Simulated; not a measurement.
Consider the substitution at a C–O bond: `N=C(O)Cl` + H–F → `N=C(F)Cl` + H₂O.

Isolated molecules relaxed with PBE0-D4/def2-TZVP; ΔE leaves out vibrations. CBS: MP2 limit from def2 TZ/QZ plus the TZ coupled-cluster correction, frozen cores. This one scheme is used for every species. Functionals use def2-TZVPP. One conformer a species, not always the lowest.

```tsv
level	ΔE (eV)
B97M-V	0.30
B2PLYP	0.34
revPBE	0.29
RPA@PBE/def2-TZVPP	0.33
MP2/def2-SVP	0.43
HF/def2-TZVPP	0.32
CCSD/def2-TZVPP	0.35
CCSD/CBS(def2)	0.36
```

(1) What does CCSD(T)/CBS give? (Estimate.)

(2) What do rigid-rotor, harmonic-oscillator terms from PBE0-D4/def2-TZVP frequencies (298.15 K, 1 bar) make of the CCSD(T)/CBS value? (Best estimate.)

Largest T1 diagnostic among the species: 0.013.

## Answers

(1) The calculation gave: +0.37 eV. The listed levels differ from it by -0.07, -0.03, -0.08, -0.04, 0.06, -0.05, -0.02, -0.01 eV.

(2) The program gave: ΔZPE = -0.02 eV, ΔH = +0.36 eV, ΔS = 13 J/(mol·K), ΔG = +0.32 eV.

In def2-TZVPP, CCSD(T) changes the Hartree–Fock value by +0.04 eV (the triples alone add +0.01 eV) and MP2 changes it by +0.09 eV. Leaving LDA and LC-ωPBE aside and taking each functional with its dispersion term where it has one, the values, not all of them listed here, spread over 0.09 eV, from B97M-V to PBE-QIDH. LDA lies +0.06 eV from PBE without D4. From PBE to PBE0 (25 % exact exchange), in def2-TZVPP and without D4, ΔE moves by +0.03 eV.

CCSD(T)/CBS has its own doubt, a few kJ/mol and more with outer-core shells, so smaller differences from it don't rank the levels.

Wall-clock times of runs on species here (2 to 6 atoms): CCSD(T)/def2-SVP single point (4 runs), 0.15 to 1.4 s each; LC-wPBE/def2-TZVPP single point (2 runs), 1.3 to 1.8 s each; PBE0-D4/def2-TZVP relaxation (4 runs), 0.76 to 20 s each; PBE0-D4/def2-TZVP vibrational analysis (4 runs), 0.8 to 58 s each. They ran on 2 threads of Arm Neoverse V1 or Arm Neoverse V2 (where recorded). Some hosts were shared, so the times are rough. The program was a development build.
